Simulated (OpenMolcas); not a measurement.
**A workflow on [BH3]− (SMILES [BH3-])**

Wanted: a series of 9 runs (ROHF/3-21G, CASSCF(7,7)/3-21G, CASPT2(7,7)/3-21G, CASPT2[IPEA 0](7,7)/3-21G, SC-NEVPT2(7,7)/3-21G, PC-NEVPT2(7,7)/3-21G, MC-PDFT[tPBE](7,7)/3-21G, MRCI(7,7)/3-21G, and more) of [BH3]−. 

Program for the calculation: OpenMolcas 26.06.

**1. The structure to begin with**

[BH3]− has 4 atoms, charge -1, and is taken as a doublet. SMILES: `[BH3-]`. The B1–H3 distance was set to 2.194 Å, away from the relaxed value. At this shape a bond of the SMILES string is far longer than usual.

Bond lengths: B1–H2 1.254 Å, B1–H4 1.254 Å. Angles: H2–B1–H4 111.5°.

**2. A single-point energy at ROHF/3-21G (run 1)**

Contents of input.xyz:

```xyz
4

B      0.472688     0.805516    -0.497953
H      1.239338     1.295406     0.364337
H     -0.279230    -1.161080     0.118390
H     -0.466012     1.588706    -0.777233
```

Contents of step1.input:

```
&GATEWAY
 BasLib
 $CurrDir
 Coord
 input.xyz
 Basis
 3-21G
 Group
 NoSym

&SEWARD

&SCF
 UHF
 Charge
 -1
 Spin
 2
 PrOrbitals
 1 1

&RASSCF
 FileOrb
 $Project.UnaOrb
 Spin
 2
 Nactel
 1 0 0
 Inactive
 4
 Ras2
 1
 OutOrbitals
 Canonical
 OrbListing
 Nothing
```

The basis set 3-21G is read from a file made from the Basis Set Exchange's data (not shown).

The run is started by

```console
$ export MOLCAS_MEM=1860
$ pymolcas step1.input > step1.log
```

Log:

```text
--- Start Module: gateway ---
[...]
--- Stop Module: gateway /rc=_RC_ALL_IS_WELL_ ---
[...]
      Basis functions           15
[...]
--- Start Module: scf ---
[...]
       Convergence after  47 Iterations
[...]
::    Total SCF energy                                -26.0993839022
[...]
      Total spin, S                                     0.6267782549
[...]
--- Stop Module: scf /rc=_RC_ALL_IS_WELL_ ---
--- Start Module: rasscf ---
[...]
      Number of active orbitals                  1
[...]
      Spin quantum number                      0.5
[...]
      Active orbitals                            1
[...]
      Number of CSFs                             1
[...]
      Number of root(s) required                 1
[...]
      Convergence after 12 iterations
[...]
      printout of CI-coefficients larger than  0.05 for root  1
      energy=     -26.094860
      conf/sym  1     Coeff  Weight
             1  u   1.00000 1.00000
      Natural orbitals and occupation numbers for root  1
      sym 1:   1.000000
      ************************************************************************************************************************
      *                                                    Final results                                                     *
[...]
::    RASSCF root number  1 Total energy:    -26.09486047
[...]
      Total electronic charge=    9.000000
      Total            charge=   -1.000000
[...]
      Dipole Moment (debye):
      Origin of the operator (angstrom)=    0.4063    0.7557   -0.4118
                   X=  1.1332E+00               Y=  3.4186E+00               Z= -8.0981E-01           Total=  3.6915E+00
      Center of Charge (angstrom)
[...]
--- Stop Module: rasscf /rc=_RC_ALL_IS_WELL_ ---
[...]
```

Wall time 1.8 s (1 thread of Intel Xeon 6975P-C (Granite Rapids), shared host); peak memory 0.37 GiB.

**3. A single-point energy at CASSCF(7,7)/3-21G (run 2)**

input.xyz is that of step 2.

Contents of step2.input:

```
* BH3 CASSCF
>>> EXPORT MOLCAS_PRINT=2

&GATEWAY
 BasLib=$CurrDir
 Coord=input.xyz
 Basis=3-21G
 Group=NoSym

&SEWARD

&RASSCF
 FileOrb=$CurrDir/step1.RasOrb
 Spin=2
 Nactel=7 0 0
 Inactive=1
 Ras2=7
 OrbListing=Nothing
 OrbAppear=Compact
```

The basis set 3-21G is read from a file made from the Basis Set Exchange's data (not shown).

The run is started by

```console
$ export MOLCAS_MEM=1860
$ pymolcas step2.input > step2.log
```

Log:

```text
--- Start Module: gateway ---
[...]
--- Stop Module: gateway /rc=_RC_ALL_IS_WELL_ ---
--- Start Module: seward ---
[...]
      Basis functions           15
--- Stop Module: seward /rc=_RC_ALL_IS_WELL_ ---
--- Start Module: rasscf ---
[...]
      Number of active orbitals                  7
[...]
      Spin quantum number                      0.5
[...]
      Active orbitals                            7
[...]
      Number of CSFs                           784
[...]
      Number of root(s) required                 1
[...]
      Convergence after 10 iterations
[...]
      printout of CI-coefficients larger than  0.05 for root  1
      energy=     -26.156854
      conf/sym  1111111     Coeff  Weight
             1  222u000  -0.95817 0.91809
             8  22udu00  -0.06605 0.00436
            17  2202u00  -0.06231 0.00388
            80  220u200  -0.21114 0.04458
           110  202u020  -0.06155 0.00379
           123  ud2u0ud   0.06652 0.00442
[...]
      Natural orbitals and occupation numbers for root  1
      sym 1:   1.980961   1.974226   1.889798   1.001732   0.110455   0.021045   0.021784
      ************************************************************************************************************************
      *                                                    Final results                                                     *
[...]
::    RASSCF root number  1 Total energy:    -26.15685403
[...]
      Total electronic charge=    9.000000
      Total            charge=   -1.000000
[...]
      Dipole Moment (debye):
      Origin of the operator (angstrom)=    0.4063    0.7557   -0.4118
                   X=  6.4829E-01               Y=  2.1420E+00               Z= -4.1477E-01           Total=  2.2761E+00
      Center of Charge (angstrom)
[...]
--- Stop Module: rasscf /rc=_RC_ALL_IS_WELL_ ---
[...]
```

Run time: 1.2 s. Hardware: 1 thread of Intel Xeon 6975P-C (Granite Rapids), shared host; peak memory 0.37 GiB.

Runs 3 to 4 aren't shown in full; the table further down has their settings and results.

**4. A single-point energy at SC-NEVPT2(7,7)/3-21G (run 5)**

input.xyz is that of step 3.

Contents of step5.inp:

```
* BH3 NEVPT2
&GATEWAY
BasLib=$CurrDir
Coord=input.xyz
Basis=3-21G
Group=NoSym
&SEWARD
&RASSCF
FileOrb=$CurrDir/step2.RasOrb
Spin=2
Nactel=7 0 0
Inactive=1
Ras2=7
OrbListing=Nothing
OrbAppear=Compact
&CASPT2
SC-NEVPT2
Frozen=1
```

The basis set 3-21G is read from a file made from the Basis Set Exchange's data (not shown).

The run is started by

```console
$ export MOLCAS_MEM=1860
$ pymolcas step5.inp > step5.log
```

Log:

```text
--- Start Module: gateway ---
[...]
--- Stop Module: gateway /rc=_RC_ALL_IS_WELL_ ---
[...]
      Basis functions           15
[...]
--- Start Module: rasscf ---
[...]
      Number of active orbitals                  7
[...]
      Spin quantum number                      0.5
[...]
      Active orbitals                            7
[...]
      Number of CSFs                           784
[...]
      Number of root(s) required                 1
[...]
      Convergence after  7 iterations
[...]
      printout of CI-coefficients larger than  0.05 for root  1
      energy=     -26.156854
      conf/sym  1111111     Coeff  Weight
             1  222u000   0.95817 0.91810
             8  22udu00   0.06604 0.00436
            17  2202u00   0.06231 0.00388
            80  220u200   0.21114 0.04458
           110  202u020   0.06155 0.00379
           123  ud2u0ud  -0.06652 0.00442
[...]
      Natural orbitals and occupation numbers for root  1
      sym 1:   1.980963   1.974227   1.889799   1.001732   0.110454   0.021043   0.021782
      ************************************************************************************************************************
      *                                                    Final results                                                     *
[...]
::    RASSCF root number  1 Total energy:    -26.15685403
[...]
      Total electronic charge=    9.000000
      Total            charge=   -1.000000
[...]
      Dipole Moment (debye):
      Origin of the operator (angstrom)=    0.4063    0.7557   -0.4118
                   X=  6.4828E-01               Y=  2.1421E+00               Z= -4.1476E-01           Total=  2.2761E+00
      Center of Charge (angstrom)
[...]
--- Stop Module: rasscf /rc=_RC_ALL_IS_WELL_ ---
--- Start Module: caspt2 ---
[...]
 ###    WARNING: User changed nr of frozen orbitals.                         ###
 ###############################################################################
[...]
      E2 (Variational):          -0.0219057618
[...]
      E2 (Variational):          -0.0214488947
      Total energy:             -26.1783029231
[...]
      Reference weight:           0.99088
[...]
::    SC-NEVPT2 Root  1     Total energy:    -26.17830292
[...]
--- Stop Module: caspt2 /rc=_RC_ALL_IS_WELL_ ---
[...]
```

Wall time 1.4 s (1 thread of Intel Xeon 6975P-C (Granite Rapids), shared host); peak memory 0.37 GiB.

Runs 6 to 8 aren't shown in full; the table further down has their settings and results.

**5. The energy at MRACPF(7,7)/3-21G (run 9)**

input.xyz is that of step 4.

Contents of step9.input:

```
>>> EXPORT MOLCAS_PRINT=2

&GATEWAY
  BASLIB = $CurrDir
  COORD = input.xyz
  BASIS = 3-21G
  GROUP = NoSym

&SEWARD

&RASSCF
  FILEORB = $CurrDir/step2.RasOrb
  SPIN = 2
  NACTEL = 7 0 0
  INACTIVE = 1
  RAS2 = 7
  ORBLISTING = Nothing
  ORBAPPEAR = Compact

&MOTRA
  LUMORB
  FROZEN = 1

&GUGA
  ELECTRONS = 7
  SPIN = 2
  INACTIVE = 0
  ACTIVE = 7
  CIALL = 1

&MRCI
  ACPF
```

The basis set 3-21G is read from a file made from the Basis Set Exchange's data (not shown).

The run is started by

```console
$ export MOLCAS_MEM=1860
$ pymolcas step9.input > step9.log
```

Log:

```text
--- Start Module: gateway ---
[...]
--- Stop Module: gateway /rc=_RC_ALL_IS_WELL_ ---
[...]
      Basis functions           15
[...]
      Number of active orbitals                  7
[...]
      Spin quantum number                      0.5
[...]
      Active orbitals                            7
[...]
      Number of CSFs                           784
[...]
      Number of root(s) required                 1
[...]
      Convergence after  7 iterations
[...]
      printout of CI-coefficients larger than  0.05 for root  1
      energy=     -26.156854
      conf/sym  1111111     Coeff  Weight
             1  222u000   0.95817 0.91810
             8  22udu00   0.06604 0.00436
            17  2202u00   0.06231 0.00388
            80  220u200   0.21114 0.04458
           110  202u020   0.06155 0.00379
           123  ud2u0ud  -0.06652 0.00442
[...]
      Natural orbitals and occupation numbers for root  1
      sym 1:   1.980963   1.974227   1.889799   1.001732   0.110454   0.021043   0.021782
      ************************************************************************************************************************
      *                                                    Final results                                                     *
[...]
::    RASSCF root number  1 Total energy:    -26.15685403
[...]
      Dipole Moment (debye):
      Origin of the operator (angstrom)=    0.4063    0.7557   -0.4118
                   X=  6.4828E-01               Y=  2.1421E+00               Z= -4.1476E-01           Total=  2.2761E+00
      Center of Charge (angstrom)
[...]
      *** WARNING: Default frozen orbitals is overwritten by user input.
      *** Default values:   1
[...]
--- Start Module: guga ---
[...]
--- Stop Module: guga /rc=_RC_ALL_IS_WELL_ ---
--- Start Module: mrci ---
[...]
       USE THE DEFAULT ACPF G-VALUE GFAC=  0.28571428571428570
[...]
      Total electronic charge=    9.000000
      Total            charge=   -1.000000
[...]
  ACPF State   1     Total energy:    -26.18648079
[...]
--- Stop Module: mrci /rc=_RC_ALL_IS_WELL_ ---
[...]
```

It took 5.4 s on 1 thread of Intel Xeon 6975P-C (Granite Rapids), shared host; peak memory 0.37 GiB.

**6. Overview of the runs**

```tsv
run	level	active rule	inactive	energy (Eh)	wall time
1	ROHF/3-21G	–	–	-26.094860	1.8 s
2	CASSCF(7,7)/3-21G	full valence	1	-26.156854	1.2 s
3	CASPT2(7,7)/3-21G	full valence	1	-26.180096	1.3 s
4	CASPT2[IPEA 0](7,7)/3-21G	full valence	1	-26.180965	1.3 s
5	SC-NEVPT2(7,7)/3-21G	full valence	1	-26.178303	1.4 s
6	PC-NEVPT2(7,7)/3-21G	full valence	1	-26.178760	1.4 s
7	MC-PDFT[tPBE](7,7)/3-21G	full valence	1	-26.280595	1.4 s
8	MRCI(7,7)/3-21G	full valence	1	-26.186111	6 s
9	MRACPF(7,7)/3-21G	full valence	1	-26.186481	5.4 s
```

**7. Outcome**

```
                              quantity         value
run 9, MRACPF(7,7)/3-21G: total energy  -26.18648 Eh
```

What this shows: Below the ROHF energy at the same shape and in the same basis (3-21G): CASSCF(7,7) -62.0 mEh; CASPT2(7,7) -85.2 mEh; CASPT2[IPEA 0](7,7) -86.1 mEh; SC-NEVPT2(7,7) -83.4 mEh; PC-NEVPT2(7,7) -83.9 mEh; MRCI(7,7) -91.3 mEh. Active-space methods hold only the correlation inside their space unless a perturbation or CI step follows. All runs together took 21 s, the longest 6 s.
